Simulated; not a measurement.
# Hydrogen abstraction

Start structure (C2H4NS, doublet), relaxed at PBE0-D4/def2-TZVP:

H1  (0.472, 0.946, 0.666)
C2  (-0.432, 1.089, 0.070)
C3  (-0.763, -0.155, -0.592)
N4  (-1.004, -1.155, -1.106)
S5  (2.131, -1.857, 0.863)
H6  (-1.249, 1.396, 0.726)
H7  (-0.255, 1.873, -0.667)
H8  (1.101, -2.137, 0.040)
(Å)

The step: C₂H₃N (CC#N) + HS → C₂H₂N ([CH2][C][N]) + H₂S; bonds formed: H1–S5; bonds broken: H1–C2. Computed with an electronic-structure code (basis: def2-TZVPP and def2-QZVPP); correlated methods freeze the cores; orbitals are unrestricted. Extrapolation: Hartree–Fock as exp(−7.88 √X), correlation as X^−2.97. Energies below are by CCSD(T) at an estimated basis limit (MP2 extrapolated from triple and quadruple zeta, plus CCSD(T) − MP2 in triple zeta).

(1) What are the electronic barrier and the energy of the step, from the start structure to the end structure? (To be estimated.)

T1 diagnostic: at most 0.029. ⟨S²⟩ of the unrestricted Hartree–Fock references: 0.76 to 0.93 (a pure state has 0.75). The unrestricted reference is spin-contaminated, which hurts MP2 most.

Answers

(1) By the calculation: Barrier 0.904 eV; step energy 0.382 eV (uphill); reverse barrier, their difference, 0.522 eV. Barrier and step energy count from the start structure, the reverse barrier from the end structure.

The saddle point: One imaginary mode of 1084i cm⁻¹.
| pair | start (Å) | saddle (Å) | end (Å) |
| --- | --- | --- | --- |
| H1–S5 | 3.26 | 1.49 | 1.34 |
| H1–C2 | 1.09 | 1.47 | 4.10 |

Zero-point energy (harmonic, PBE0-D4): ZPE is 1.438 eV at the start and 1.261 eV at the saddle, so the barrier goes from 0.904 to 0.728 eV.

Labels in which every atom is bracketed show which atoms are joined, not bond orders.

For scale, one of the runs: CCSD(T)/def2-TZVPP, 191 basis functions, launched by `dft run in.yaml --threads 4 --pin off --events-out ev --progress --plain --max-ram 9574MiB`. Time: 2.6 min of wall clock on 4 CPU threads of an Arm Neoverse V1; the host was shared. Peak host memory: 5.4 GiB.
